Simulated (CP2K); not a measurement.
# B2H4F− (SMILES B[BH2-]F): IPEA1-xTB

Aim: the vertical electron affinity of B2H4F− at IPEA1-xTB, from 2 runs. 

The results are computed with CP2K 2026.2.

## 1. The system as given

B2H4F− has 7 atoms, charge -1, and is taken as a singlet. SMILES: `B[BH2-]F`. The coordinates come from a GFN2-xTB relaxation.

Bond lengths: B1–B2 1.681 Å, B2–F3 1.482 Å, B1–H4 1.197 Å, B1–H5 1.194 Å, B2–H6 1.236 Å, B2–H7 1.237 Å. Angles: B1–B2–F3 115.0°, B1–B2–H6 111.7°, B1–B2–H7 111.7°, F3–B2–H6 105.7°, F3–B2–H7 105.6°, B2–B1–H4 120.9°, B2–B1–H5 127.4°, H6–B2–H7 106.6°, H4–B1–H5 111.7°.

## 2. The energy at IPEA1-xTB

File qs.inp:

```
&FORCE_EVAL
  METHOD QUICKSTEP
  &DFT
    CHARGE -1
    &QS
      METHOD XTB
      EPS_DEFAULT 1.0E-10
      &XTB
        GFN_TYPE TBLITE
        &TBLITE
          METHOD IPEA1
        &END TBLITE
        CHECK_ATOMIC_CHARGES F
      &END XTB
    &END QS
    ! isolated system
    &POISSON
      PERIODIC NONE
      POISSON_SOLVER ANALYTIC
    &END POISSON
    ! SCF settings
    &SCF
      SCF_GUESS ATOMIC
      EPS_SCF 1.0E-07
      MAX_SCF 150
      ADDED_MOS 2
      &DIAGONALIZATION
        ALGORITHM STANDARD
      &END DIAGONALIZATION
      &MIXING
        METHOD DIRECT_P_MIXING
        ALPHA 0.4
      &END MIXING
    &END SCF
    ! extra output
    &PRINT
      &MOMENTS
        PERIODIC F
        REFERENCE COM
        MAX_MOMENT 1
      &END MOMENTS
      &MO ON
        ENERGIES T
        OCCUPATION_NUMBERS T
        NDIGITS 6
        &EACH
          QS_SCF 0
        &END EACH
        ADD_LAST NUMERIC
      &END MO
      &HIRSHFELD OFF
      &END HIRSHFELD
    &END PRINT
  &END DFT
  ! structure
  &SUBSYS
    ! box in angstrom
    &CELL
      ABC 11.6 10.9 11
      PERIODIC NONE
    &END CELL
    &COORD
      UNIT bohr
      B     -1.0535034    -1.0338314    -1.1463079
      B      0.6970444     0.7412073     0.8215773
      F      3.4652097     0.4102217     0.5650281
      H     -3.3125009    -0.9226210    -1.1128975
      H     -0.3127308    -2.5022242    -2.6915936
      H      0.2116304     0.2841959     3.0601469
      H      0.3048317     3.0230705     0.5040655
    &END COORD
    &TOPOLOGY
      &CENTER_COORDINATES
      &END CENTER_COORDINATES
    &END TOPOLOGY
  &END SUBSYS
&END FORCE_EVAL

&GLOBAL
  PROJECT_NAME qs
  RUN_TYPE ENERGY
  PRINT_LEVEL MEDIUM
&END GLOBAL
```

Run with:

```console
$ OMP_NUM_THREADS=1 cp2k.psmp qs.inp > qs.out
```

What it wrote:

```text
CP2K| version string:                                       CP2K version 2026.2
[...]
 GLOBAL| Method name                                                        CP2K
[...]
 GLOBAL| Run type                                                         ENERGY
[...]
                             - Atoms:                                          7
[...]
                             - Spherical basis functions:                     23
[...]
 Number of electrons:                                                         18
[...]
  *** SCF run converged in    11 steps ***
[...]
  Fermi energy:                                                -0.15146046369050
[...]
 TB_DIPOLE| Moment [Debye]          0.92693531      -0.18300008      -0.16126310
 TB_DIPOLE| Derivative [a.u.]       0.00000000       0.00000000       0.00000000
[...]
 ENERGY| Total FORCE_EVAL ( QS ) energy [hartree]            -11.163746179192486
[...]
```

Wall time 0.26 s (1 thread of Arm Neoverse V1, shared host).

## 3. Doublet [B2H4F]2−, same level

File job.inp:

```
&GLOBAL
 PROJECT_NAME job
 RUN_TYPE ENERGY
 PRINT_LEVEL MEDIUM
&END

&FORCE_EVAL
 METHOD QS
 &DFT
  CHARGE -2
  MULTIPLICITY 2
  UKS T
  ! Quickstep
  &QS
   METHOD XTB
   EPS_DEFAULT 1.0E-10
   &XTB
    GFN_TYPE TBLITE
    &TBLITE
     METHOD IPEA1
    &END
    CHECK_ATOMIC_CHARGES F
   &END
  &END
  ! isolated system
  &POISSON
   PERIODIC NONE
   POISSON_SOLVER ANALYTIC
  &END
  &SCF
   SCF_GUESS ATOMIC
   EPS_SCF 1.0E-07
   MAX_SCF 150
   ADDED_MOS 8
   &DIAGONALIZATION
    ALGORITHM STANDARD
   &END
   &MIXING
    METHOD DIRECT_P_MIXING
    ALPHA 0.4
   &END
   &SMEAR ON
    METHOD FERMI_DIRAC
    ELECTRONIC_TEMPERATURE [K] 300
   &END
  &END
  ! extra output
  &PRINT
   &MOMENTS
    PERIODIC F
    REFERENCE COM
    MAX_MOMENT 1
   &END
   &MO ON
    ENERGIES T
    OCCUPATION_NUMBERS T
    NDIGITS 6
    &EACH
     QS_SCF 0
    &END
    ADD_LAST NUMERIC
   &END
   &HIRSHFELD OFF
   &END
  &END
 &END
 &SUBSYS
  ! vacuum box
  &CELL
   ABC 11.6 10.9 11
   PERIODIC NONE
  &END
  &COORD
   UNIT bohr
   B     -1.0535034    -1.0338314    -1.1463079
   B      0.6970444     0.7412073     0.8215773
   F      3.4652097     0.4102217     0.5650281
   H     -3.3125009    -0.9226210    -1.1128975
   H     -0.3127308    -2.5022242    -2.6915936
   H      0.2116304     0.2841959     3.0601469
   H      0.3048317     3.0230705     0.5040655
  &END
  &TOPOLOGY
   &CENTER_COORDINATES
   &END
  &END
 &END
&END
```

Run with:

```console
$ OMP_NUM_THREADS=1 cp2k.psmp -i job.inp > job.out 2>&1
```

What it wrote:

```text
CP2K| version string:                                       CP2K version 2026.2
[...]
 GLOBAL| Method name                                                        CP2K
[...]
 GLOBAL| Run type                                                         ENERGY
[...]
                             - Atoms:                                          7
[...]
                             - Spherical basis functions:                     23
[...]
 Number of electrons:                                                         10
[...]
  *** SCF run converged in    15 steps ***
[...]
  Fermi energy:                                                 0.12475113980279
[...]
 TB_DIPOLE| Moment [Debye]          5.76210477       1.08489974       1.37381008
 TB_DIPOLE| Derivative [a.u.]       0.00000000       0.00000000       0.00000000
[...]
 ENERGY| Total FORCE_EVAL ( QS ) energy [hartree]            -11.165562451034519
[...]
```

It took 0.28 s on 1 thread of Arm Neoverse V1, shared host.

## 4. Outcome

Level: IPEA1-xTB.

| quantity | value |
| --- | --- |
| singlet B2H4F−: total energy | -11.16375 Eh |
| singlet B2H4F−: HOMO energy | -7.70 eV |
| singlet B2H4F−: LUMO energy | -3.23 eV |
| singlet B2H4F−: HOMO–LUMO gap | 4.48 eV |
| doublet [B2H4F]2−: total energy | -11.16556 Eh |
| doublet [B2H4F]2−: HOMO energy (highest over α and β) | 3.15 eV |
| doublet [B2H4F]2−: LUMO energy (lowest over α and β) | 3.64 eV |
| vertical electron affinity (to the doublet dianion) | 0.049 eV |

In words: No empirical shift is applied, and without it xTB methods put this difference several eV too high. The HOMO (doublet [B2H4F]2−) lies at positive energy, 3.15 eV: the electron is unbound at this level or held by a compact basis; values depend on the basis.
